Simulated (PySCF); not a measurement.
# triplet [C2H3O2]− at 6 levels

Wanted: a comparison of 6 runs (UHF/STO-3G, UHF/3-21G, U-wB97M-V/aug-cc-pVDZ, U-wB97X/aug-cc-pVDZ, UBHLYP/aug-cc-pVDZ, UCAM-B3LYP/aug-cc-pVDZ) of triplet [C2H3O2]−. Input form: a Python script.

The results are computed with PySCF 2.14.0.

1 further run of the same task is left out (set aside as unsound or not needed).

## 1. The structure to begin with

[C2H3O2]− has 7 atoms, charge -1, and is taken as a triplet. As SMILES of the parent species, `CC(=O)[O-]`. The shape is that of a GFN2-xTB optimisation. That shape belongs to the parent species and isn't relaxed for this state.

Bond lengths: C1–C2 1.586 Å, C2–O3 1.239 Å, C2–O4 1.239 Å, C1–H5 1.089 Å, C1–H6 1.089 Å, C1–H7 1.090 Å. Angles: C1–C2–O3 115.5°, C1–C2–O4 115.6°, O3–C2–O4 128.9°, C2–C1–H5 110.3°, C2–C1–H6 110.1°, C2–C1–H7 108.5°, H5–C1–H6 110.2°, H5–C1–H7 108.9°, H6–C1–H7 108.7°.

## 2. The energy at UHF/STO-3G (run 1)

input.py reads:

```python
from pyscf import gto, scf

molecule = gto.Mole()
molecule.atom = '''
C     -0.657436     1.049762    -0.308366
C      0.913267    -1.401912     0.402285
O      1.632383    -1.527711     2.627607
O      1.234634    -2.937919    -1.336244
H     -0.519524     1.426006    -2.327084
H      0.030255     2.666026     0.763941
H     -2.633560     0.725749     0.177861
'''
molecule.charge = -1
molecule.verbose = 3
molecule.unit = 'bohr'
molecule.spin = 2
molecule.basis = 'sto-3g'
molecule.max_memory = 1860
molecule.build()

calc0 = scf.UHF(molecule)
calc0.conv_tol = 1e-10
calc0.kernel()
if not calc0.converged:
    calc0 = calc0.newton().run(calc0.mo_coeff, calc0.mo_occ)

e_tot = calc0.e_tot
print(f'total energy: {e_tot:.8f} hartree')
```

On the command line:

```sh
$ OMP_NUM_THREADS=1 python input.py
```

The log of the run:

```text
WARN: HOMO 0.175527678861063 >= LUMO -0.262271519480715

converged SCF energy = -223.836356791283  <S^2> = 2.0177384  2S+1 = 3.0118024
total energy: -223.83635679 hartree
```

Wall time 0.7 s (1 thread of Arm Neoverse V1, shared host); peak memory 0.1 GiB.

## 3. A single-point energy at UHF/3-21G (run 2)

input.py reads:

```python
from pyscf import gto, scf

mol = gto.M(
    atom='''
C     -0.657436     1.049762    -0.308366
C      0.913267    -1.401912     0.402285
O      1.632383    -1.527711     2.627607
O      1.234634    -2.937919    -1.336244
H     -0.519524     1.426006    -2.327084
H      0.030255     2.666026     0.763941
H     -2.633560     0.725749     0.177861
''',
    verbose=4,
    basis='3-21g',
    charge=-1,
    spin=2,
    unit='bohr',
    max_memory=1860,
)

mf = scf.UHF(mol)
mf.conv_tol = 1e-10
mf.kernel()
if not mf.converged:
    mf = mf.newton().run(mf.mo_coeff, mf.mo_occ)

etot = mf.e_tot
print('Final energy', etot)
```

On the command line:

```sh
$ OMP_NUM_THREADS=1 python input.py
```

The log of the run:

```text
PySCF version 2.14.0

[... 42 lines left out ...]
WARN: HOMO 0.0970658378737959 >= LUMO -0.315808193997558
[... 98 lines left out ...]
converged SCF energy = -225.703775757247  <S^2> = 2.0299811  2S+1 = 3.0199212
Final energy -225.7037757572468
```

Wall time 0.84 s (1 thread of Arm Neoverse V1, shared host); peak memory 0.1 GiB.

## 4. A single-point energy at U-wB97M-V/aug-cc-pVDZ (run 3)

start.xyz reads:

```xyz
7
C2H3O2
C     -0.347900     0.555510    -0.163180
C      0.483280    -0.741860     0.212880
O      0.863820    -0.808430     1.390470
O      0.653340    -1.554680    -0.707110
H     -0.274920     0.754610    -1.231440
H      0.016010     1.410800     0.404260
H     -1.393620     0.384050     0.094120
```

run.py reads:

```python
from pyscf import gto, dft

mol = gto.M(
    atom='start.xyz',
    basis='aug-cc-pvdz',
    max_memory=1860,
    spin=2,
    verbose=3,
    charge=-1,
)

mf = dft.UKS(mol, xc='wb97m-v')
mf.grids.level = 5
mf.nlcgrids.level = 1
mf.conv_tol = 1e-10
mf.kernel()
if not mf.converged:
    mf = mf.newton().run(mf.mo_coeff, mf.mo_occ)

energy = mf.e_tot
print('E = %.10f Eh' % energy)
```

On the command line:

```sh
$ OMP_NUM_THREADS=1 python run.py
```

The log of the run:

```text
WARN: HOMO 0.0085278623220604 >= LUMO -0.33495671323616

WARN: HOMO 0.0211795484064439 >= LUMO 0.0206310316093905

WARN: HOMO 0.03318352576628 >= LUMO -0.00396266209297824

WARN: HOMO 0.0325522656864607 >= LUMO -0.00612438042033281

WARN: HOMO 0.0338575386359761 >= LUMO -0.0060691656484031

WARN: HOMO 0.0334153361882081 >= LUMO -0.00700250658138524

WARN: HOMO 0.0333553289131294 >= LUMO -0.00767601340190227

WARN: HOMO 0.0336510982723195 >= LUMO -0.00808353368428527

WARN: HOMO 0.0335782295926474 >= LUMO -0.00790551801534001

WARN: HOMO 0.0336300057083578 >= LUMO -0.00815635463815889

WARN: HOMO 0.0336276001822733 >= LUMO -0.00819774331017475

WARN: HOMO 0.0336505014696162 >= LUMO -0.00821484138215034

WARN: HOMO 0.0336537901818059 >= LUMO -0.00823381374298338

WARN: HOMO 0.0336550385537504 >= LUMO -0.00823490334987653

WARN: HOMO 0.0336463552058865 >= LUMO -0.00823866820957742

WARN: HOMO 0.0336570758071963 >= LUMO -0.00822916957985109

WARN: HOMO 0.0336584054058533 >= LUMO -0.00823537242771932

WARN: HOMO 0.0336486529444451 >= LUMO -0.00821077996955433

WARN: HOMO 0.0336556265990642 >= LUMO -0.00822766885928461

WARN: HOMO 0.0336565278793817 >= LUMO -0.00824076680400809

WARN: HOMO 0.0336566627135788 >= LUMO -0.00824444637680877

WARN: HOMO 0.0336551905773117 >= LUMO -0.00824126316948526

WARN: HOMO 0.0336548247381163 >= LUMO -0.00823776107853824

WARN: HOMO 0.0336545710094471 >= LUMO -0.00823786681509375

WARN: HOMO 0.0336546235178656 >= LUMO -0.00823853824337117

converged SCF energy = -228.317375421405  <S^2> = 2.0060013  2S+1 = 3.0039982
E = -228.3173754214 Eh
```

It took 5.7 min on 1 thread of Arm Neoverse V1, shared host; peak memory 0.74 GiB.

Runs 4 to 5 aren't shown in full; the table further down has their settings and results.

## 5. A single-point energy at UCAM-B3LYP/aug-cc-pVDZ (run 6)

start.xyz: that of step 4 with these lines changed.

```diff
@@ -1,3 +1,3 @@
 7
-C2H3O2
+
 C     -0.347900     0.555510    -0.163180
```

calc.py reads:

```python
from pyscf import gto, dft

molecule = gto.Mole()
molecule.atom = 'start.xyz'
molecule.verbose = 3
molecule.max_memory = 1860
molecule.spin = 2
molecule.charge = -1
molecule.basis = 'aug-cc-pvdz'
molecule.build()

mf = dft.UKS(molecule)
mf.xc = 'cam-b3lyp'
mf.conv_tol = 1e-10
mf.grids.level = 5
mf.kernel()
if not mf.converged:
    mf = mf.newton().run(mf.mo_coeff, mf.mo_occ)

etot = mf.e_tot
print(f'total energy: {etot:.8f} hartree')
```

On the command line:

```sh
$ OMP_NUM_THREADS=1 python calc.py
```

The log of the run:

```text
WARN: HOMO -0.0186923266269665 >= LUMO -0.34775210851054

WARN: HOMO 0.115942490076155 >= LUMO 0.116557303228165

WARN: HOMO 0.0653971077647522 >= LUMO -0.0140029265067163

WARN: HOMO 0.11224511002201 >= LUMO 0.0598066813492402

WARN: HOMO 0.0825674417545184 >= LUMO 0.0281213156556186

WARN: HOMO 0.0649026854259001 >= LUMO 0.000556265508409037

WARN: HOMO 0.0527633539270895 >= LUMO -0.0237185411141327

WARN: HOMO 0.0422310618994772 >= LUMO -0.0410772493773361

WARN: HOMO 0.0358382838480806 >= LUMO -0.0480490975361798

WARN: HOMO 0.0380086475643777 >= LUMO -0.0452478866217016

WARN: HOMO 0.0357995798348036 >= LUMO -0.0472282883998099

WARN: HOMO 0.0354987938352056 >= LUMO -0.0480072867642454

WARN: HOMO 0.0358653618890461 >= LUMO -0.0477961544192067

WARN: HOMO 0.0359724855693915 >= LUMO -0.0477263448819083

WARN: HOMO 0.0358242449594175 >= LUMO -0.0478216349769642

WARN: HOMO 0.0357791286290579 >= LUMO -0.0478455380057445

WARN: HOMO 0.0358463482810034 >= LUMO -0.0478359789656131

WARN: HOMO 0.0358019604053781 >= LUMO -0.0478402961588245

WARN: HOMO 0.0358109035526732 >= LUMO -0.0478386514878264

WARN: HOMO 0.0358052569569058 >= LUMO -0.047830773954086

WARN: HOMO 0.0358053471386497 >= LUMO -0.0478284546020751

WARN: HOMO 0.0358053049452285 >= LUMO -0.047827866284726

WARN: HOMO 0.0358051539453057 >= LUMO -0.0478287284121302

WARN: HOMO 0.0358050320710599 >= LUMO -0.0478293484160557

WARN: HOMO 0.0358049254922954 >= LUMO -0.0478300453092086

WARN: HOMO 0.0358049265559113 >= LUMO -0.0478304581226534

WARN: HOMO 0.0358049171869905 >= LUMO -0.0478301760528463

converged SCF energy = -228.310698769349  <S^2> = 2.0072483  2S+1 = 3.0048283
total energy: -228.31069877 hartree
```

Wall time 2.3 min (1 thread of Arm Neoverse V1, shared host); peak memory 0.67 GiB.

## 6. Overview of the runs

| run | level | integration grid | nlc grid | energy (Eh) | HOMO energy (eV) | ⟨S²⟩ | wall time |
| --- | --- | --- | --- | --- | --- | --- | --- |
| 1 | UHF/STO-3G | – | – | -223.836357 | 6.70 | 2.018 | 0.7 s |
| 2 | UHF/3-21G | – | – | -225.703776 | 2.63 | 2.030 | 0.84 s |
| 3 | U-wB97M-V/aug-cc-pVDZ | 5 | 1 | -228.317375 | 0.92 | 2.006 | 5.7 min |
| 4 | U-wB97X/aug-cc-pVDZ | 5 | – | -228.336197 | 0.59 | 2.008 | 2.5 min |
| 5 | UBHLYP/aug-cc-pVDZ | 5 | – | -228.269714 | 1.23 | 2.013 | 90 s |
| 6 | UCAM-B3LYP/aug-cc-pVDZ | 5 | – | -228.310699 | 0.97 | 2.007 | 2.3 min |

## 7. Results

| quantity | value |
| --- | --- |
| run 6: total energy | -228.31070 Eh |
| run 6: HOMO energy (highest over α and β) | 0.97 eV |
| run 6: ⟨S²⟩ | 2.007 |

What this shows: Totals of different functionals can't be ranked against each other. In runs 1, 2, 3, 4, 5, 6 the HOMO lies above zero, so the outermost electron may be held by the basis alone. In run 1 the basis is minimal, so the values are rough. All runs together took 12 min, the longest 5.7 min.
